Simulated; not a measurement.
Species: C2H2, SMILES `C#C` (charge 0, multiplicity 3).

Task: Give a relaxed geometry from B3LYP-D3(BJ)/def2-TZVP.

Result: Several could match; the one computed here: the end point of this relaxation (other conformers can exist; outside a Z-matrix the atoms follow the SMILES, hydrogens last).
Cartesian coordinates (Å) in one orientation:
```xyz
4

C      0.560     0.461    -0.070
C     -0.732     0.182     0.010
H      1.398    -0.038     0.422
H     -1.225    -0.605     0.585
```
